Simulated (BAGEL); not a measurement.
# C4H7N (butyronitrile): HF/STO-3G (density fitting with cc-pvqz-jkfit)

What is the vertical ionisation energy of C4H7N (butyronitrile) at HF/STO-3G (density fitting with cc-pvqz-jkfit)? 

Program for the calculation: BAGEL 1.2.2.

8 further runs of the same task are left out: 6 that didn't finish, 2 set aside as unsound or not needed. Runs told in other sessions of the task aren't counted.

**1. The molecule**

The species is C4H7N (12 atoms), meant as a singlet with charge 0. As SMILES, `CCCC#N`. Geometry: relaxed at PBE0-D4/def2-TZVP. This is one conformer, not always the lowest.

Bond lengths: C1–C2 1.517 Å, C2–C3 1.529 Å, C3–C4 1.453 Å, C4–N5 1.150 Å, C1–H6 1.091 Å, C1–H7 1.093 Å, C1–H8 1.093 Å, C2–H9 1.093 Å, C2–H10 1.093 Å, C3–H11 1.095 Å, C3–H12 1.095 Å. Some angles: C1–C2–C3 111.6°, C2–C3–C4 112.6°, C3–C4–N5 178.8°, C1–C2–H9 110.4°, C1–C2–H10 110.4°, C3–C2–H9 108.9°, C3–C2–H10 108.9°, C2–C1–H6 111.0°, C2–C1–H7 111.3°, C2–C1–H8 111.3°.

**2. The energy at HF/STO-3G (density fitting with cc-pvqz-jkfit)**

File input.json:

```json
{ "bagel" : [

{
  "title" : "molecule",
  "basis" : "sto-3g",
  "df_basis" : "cc-pvqz-jkfit",
  "angstrom" : true,
  "geometry" : [
    { "atom" : "C", "xyz" : [      -1.400080,      -0.765820,       0.178720 ] },
    { "atom" : "C", "xyz" : [       0.028630,      -0.532330,      -0.275300 ] },
    { "atom" : "C", "xyz" : [       0.551920,       0.826760,       0.190420 ] },
    { "atom" : "C", "xyz" : [       1.919870,       1.074960,      -0.233460 ] },
    { "atom" : "N", "xyz" : [       3.002080,       1.250530,      -0.579360 ] },
    { "atom" : "H", "xyz" : [      -1.763120,      -1.738010,      -0.159170 ] },
    { "atom" : "H", "xyz" : [      -2.073700,      -0.002710,      -0.220530 ] },
    { "atom" : "H", "xyz" : [      -1.479590,      -0.742180,       1.268960 ] },
    { "atom" : "H", "xyz" : [       0.684200,      -1.316720,       0.112070 ] },
    { "atom" : "H", "xyz" : [       0.094770,      -0.583450,      -1.365290 ] },
    { "atom" : "H", "xyz" : [      -0.078660,       1.632230,      -0.199210 ] },
    { "atom" : "H", "xyz" : [       0.513680,       0.896740,       1.282160 ] }
  ]
},

{ "title" : "hf" },

{ "title" : "print", "file" : "orbitals.molden", "orbitals" : true }

]}
```

Command:

```console
$ BAGEL_NUM_THREADS=1 BAGEL input.json > input.out
```

Standard output:

```text
* using 1 threads per process

  ===============================================================
  ===============================================================

  *** Geometry ***

  { "atom" : "C", "xyz" : [     -2.645768,     -1.447190,      0.337732 ] },
  { "atom" : "C", "xyz" : [      0.054103,     -1.005958,     -0.520242 ] },
  { "atom" : "C", "xyz" : [      1.042978,      1.562350,      0.359842 ] },
  { "atom" : "C", "xyz" : [      3.628028,      2.031380,     -0.441175 ] },
  { "atom" : "N", "xyz" : [      5.673109,      2.363159,     -1.094832 ] },
  { "atom" : "H", "xyz" : [     -3.331814,     -3.284363,     -0.300788 ] },
  { "atom" : "H", "xyz" : [     -3.918725,     -0.005121,     -0.416741 ] },
  { "atom" : "H", "xyz" : [     -2.796020,     -1.402517,      2.397987 ] },
  { "atom" : "H", "xyz" : [      1.292951,     -2.488240,      0.211782 ] },
  { "atom" : "H", "xyz" : [      0.179089,     -1.102561,     -2.580024 ] },
  { "atom" : "H", "xyz" : [     -0.148646,      3.084468,     -0.376452 ] },
  { "atom" : "H", "xyz" : [      0.970715,      1.694593,      2.422931 ] },

  Number of auxiliary basis functions:      887

  Since a DF basis is specified, we compute 2- and 3-index integrals:
    o Being stored without compression. Storage requirement is 0.007 GB

  Number of basis functions:       32
  Number of electrons      :       38

    * METHOD: MOLECULE                             0.86

  *** RHF ***

  === Nuclear Repulsion ===
   154.8308285972

      * DIIS with orbital gradients will be used.

  === RHF iteration (sto-3g) ===
      0       -207.29291488          0.02303058           0.05
      1       -207.34183428          0.02047745           0.05
      2       -207.42918655          0.00148843           0.05
      3       -207.43033483          0.00031365           0.05
      4       -207.43039178          0.00009152           0.05
      5       -207.43039732          0.00000916           0.05
      6       -207.43039737          0.00000166           0.05
      7       -207.43039738          0.00000085           0.05
      8       -207.43039738          0.00000044           0.05
      9       -207.43039738          0.00000014           0.05
     10       -207.43039738          0.00000009           0.05
     11       -207.43039738          0.00000002           0.05
     12       -207.43039738          0.00000000           0.05
    * SCF iteration converged.

    * Permanent dipole moment:
           (    1.189195,     0.272960,    -0.340159) a.u.

    * METHOD: HF                                   0.81

    * METHOD: PRINT                                0.00

  ===============================================================
```

It took 1.8 s on 1 thread of Arm Neoverse V2, shared host; peak memory 0.087 GiB.

**3. The doublet cation, same level**

File input.json:

```json
{ "bagel": [

{
  "title": "molecule",
  "basis": "sto-3g",
  "df_basis": "cc-pvqz-jkfit",
  "angstrom": "true",
  "geometry": [
    { "atom": "C", "xyz": [      -1.400080,      -0.765820,       0.178720 ] },
    { "atom": "C", "xyz": [       0.028630,      -0.532330,      -0.275300 ] },
    { "atom": "C", "xyz": [       0.551920,       0.826760,       0.190420 ] },
    { "atom": "C", "xyz": [       1.919870,       1.074960,      -0.233460 ] },
    { "atom": "N", "xyz": [       3.002080,       1.250530,      -0.579360 ] },
    { "atom": "H", "xyz": [      -1.763120,      -1.738010,      -0.159170 ] },
    { "atom": "H", "xyz": [      -2.073700,      -0.002710,      -0.220530 ] },
    { "atom": "H", "xyz": [      -1.479590,      -0.742180,       1.268960 ] },
    { "atom": "H", "xyz": [       0.684200,      -1.316720,       0.112070 ] },
    { "atom": "H", "xyz": [       0.094770,      -0.583450,      -1.365290 ] },
    { "atom": "H", "xyz": [      -0.078660,       1.632230,      -0.199210 ] },
    { "atom": "H", "xyz": [       0.513680,       0.896740,       1.282160 ] }
  ]
},

{ "title": "uhf", "charge": 1, "nopen": 1 },

{ "title": "print", "file": "orbitals.molden", "orbitals": "true" }

]}
```

Command:

```console
$ BAGEL_NUM_THREADS=1 BAGEL input.json > input.out
```

Standard output:

```text
* using 1 threads per process

  ===============================================================
  ===============================================================

  *** Geometry ***

  { "atom" : "C", "xyz" : [     -2.645768,     -1.447190,      0.337732 ] },
  { "atom" : "C", "xyz" : [      0.054103,     -1.005958,     -0.520242 ] },
  { "atom" : "C", "xyz" : [      1.042978,      1.562350,      0.359842 ] },
  { "atom" : "C", "xyz" : [      3.628028,      2.031380,     -0.441175 ] },
  { "atom" : "N", "xyz" : [      5.673109,      2.363159,     -1.094832 ] },
  { "atom" : "H", "xyz" : [     -3.331814,     -3.284363,     -0.300788 ] },
  { "atom" : "H", "xyz" : [     -3.918725,     -0.005121,     -0.416741 ] },
  { "atom" : "H", "xyz" : [     -2.796020,     -1.402517,      2.397987 ] },
  { "atom" : "H", "xyz" : [      1.292951,     -2.488240,      0.211782 ] },
  { "atom" : "H", "xyz" : [      0.179089,     -1.102561,     -2.580024 ] },
  { "atom" : "H", "xyz" : [     -0.148646,      3.084468,     -0.376452 ] },
  { "atom" : "H", "xyz" : [      0.970715,      1.694593,      2.422931 ] },

  Number of auxiliary basis functions:      887

  Since a DF basis is specified, we compute 2- and 3-index integrals:
    o Being stored without compression. Storage requirement is 0.007 GB

  Number of basis functions:       32
  Number of electrons      :       38

    * METHOD: MOLECULE                             0.73

  *** Open-shell HF ***

  === Nuclear Repulsion ===
   154.8308285972

      * DIIS with orbital gradients will be used.

  === UHF iteration (sto-3g) ===
      0       -206.89778561          0.04478982           0.08
      1       -206.98784153          0.03123788           0.09
      2       -207.02403043          0.02242776           0.09
      3       -207.05730204          0.00262175           0.09
      4       -207.06056185          0.00179818           0.09
      5       -207.06202437          0.00115245           0.09
      6       -207.06320311          0.00039647           0.09
      7       -207.06334674          0.00017232           0.09
      8       -207.06339338          0.00009306           0.09
      9       -207.06340369          0.00005283           0.09
     10       -207.06341351          0.00002163           0.09
     11       -207.06341975          0.00001587           0.09
     12       -207.06342242          0.00001474           0.09
     13       -207.06342482          0.00001386           0.09
     14       -207.06342922          0.00001218           0.09
     15       -207.06343605          0.00000814           0.09
     16       -207.06343690          0.00000536           0.09
     17       -207.06343661          0.00000459           0.09
     18       -207.06343671          0.00000424           0.09
     19       -207.06343684          0.00000405           0.09
     20       -207.06343703          0.00000388           0.08
     21       -207.06343709          0.00000377           0.09
     22       -207.06343711          0.00000369           0.09
     23       -207.06343712          0.00000360           0.09
     24       -207.06343709          0.00000314           0.09
     25       -207.06343695          0.00000245           0.10
     26       -207.06343688          0.00000180           0.10
[... 25 lines of this table left out ...]
     52       -207.06343738          0.00000004           0.08
     53       -207.06343738          0.00000004           0.08
     54       -207.06343738          0.00000003           0.09
     55       -207.06343738          0.00000003           0.09
     56       -207.06343738          0.00000002           0.11
     57       -207.06343738          0.00000002           0.10
     58       -207.06343738          0.00000002           0.10
     59       -207.06343738          0.00000002           0.10
     60       -207.06343738          0.00000002           0.09
     61       -207.06343738          0.00000002           0.09
     62       -207.06343738          0.00000002           0.09
     63       -207.06343738          0.00000001           0.09
     64       -207.06343738          0.00000000           0.09
    * SCF iteration converged.

    * S^2 (UHF) is 0.7679

    * Permanent dipole moment:
           (   -0.770403,    -0.750914,    -0.065330) a.u.

    * METHOD: UHF                                  5.96

    * METHOD: PRINT                                0.00

  ===============================================================
```

Wall time 6.9 s (1 thread of Arm Neoverse V2, shared host); peak memory 0.087 GiB.

**4. Outcome**

At HF/STO-3G (density fitting with cc-pvqz-jkfit):

| quantity | value |
| --- | --- |
| singlet C4H7N: total energy | -207.43040 Eh |
| singlet C4H7N: dipole moment | 3.22 D |
| singlet C4H7N: HOMO energy | -10.83 eV |
| singlet C4H7N: LUMO energy | 9.85 eV |
| singlet C4H7N: HOMO–LUMO gap | 20.68 eV |
| doublet cation: total energy | -207.06344 Eh |
| doublet cation: ⟨S²⟩ | 0.768 |
| vertical ionisation energy (to the doublet cation) | 9.985 eV |

Removing an electron at fixed nuclei costs 9.99 eV (230 kcal/mol). The negative HOMO energy of the first species, 10.83 eV, lies 0.84 eV above that difference. In a minimal basis such a difference can be off by several eV, whatever the method.
